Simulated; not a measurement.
Worked example: correlation energy of [H···H···SiH$_{2}$], singlet

Geometry: a point of a hydrogen-transfer path between rigid fragments, not a stationary point.

```xyz
5

H    -2.7181    0.0549    0.0000
H    -1.6991    0.0549    0.0000
Si    0.1069    0.0549    0.0000
H     0.7191   -0.8194    1.0900
H     0.7191   -0.8194   -1.0900
```

Basis 6-31G. Correlated methods freeze the noble-gas cores, which leaves 8 electrons in 16 orbitals. R marks a restricted (for open shells ROHF) determinant.

Full CI is exact within this basis and frozen core; it isn't the basis-set limit.

Runs differ by some tens of microhartree through their thresholds, so steps under 0.03 kcal/mol mean nothing.

| level | total energy (hartree) |
| --- | --- |
| RHF | -291.039587 |
| RMP2 | -291.109649 |
| RCCSD | -291.142532 |
| RCCSD(T) | -291.144032 |
| RCCSDT | -291.144600 |
| RCCSDT(Q) | -291.144668 |
| RCCSDTQ | -291.144690 |
| full CI | -291.144692 |

**Question.** What is the correlation energy at full CI, and what share of it do RMP2 and RCCSD recover?

**Answer.** E(corr) = -291.144692 − (-291.039587) = -0.105105 hartree = -2.860 eV. RMP2: -0.070062 / -0.105105 = 66.66 %. RCCSD: -0.102945 / -0.105105 = 97.94 %.

**Question.** By how many kcal/mol does RCCSD(T) miss full CI (1 hartree = 627.509 kcal/mol), and which steps make up the rest?

**Answer.** -291.144032 − (-291.144692) = 0.000660 hartree = 0.41 kcal/mol. Steps: RCCSDT − RCCSD(T) = -0.36, RCCSDT(Q) − RCCSDT = -0.04, RCCSDTQ − RCCSDT(Q) = -0.01, full CI − RCCSDTQ = 0.00 kcal/mol. That is within 1 kcal/mol of the reference in this basis, which itself misses far more of the correlation at the basis-set limit.

Run times: 26 timed runs behind this (inputs of 5 atoms) took 0.18 to 18 s of wall time each (median 0.78 s), on one thread of Intel Xeon 6975P-C. For example: CCSD(T)/6-31G (2 runs), 0.37 to 0.51 s each; CCSDT(Q)/6-31G (2 runs), 0.42 to 2.1 s each; CCSDTQ/6-31G (2 runs), 2.2 to 18 s each. Launch command: `dft run in.yaml --threads 1 --pin off --events-out ev --progress --plain --max-ram 2393MiB`. Each time covers all that its run computed. The hosts were shared with other jobs. The program was a development build.
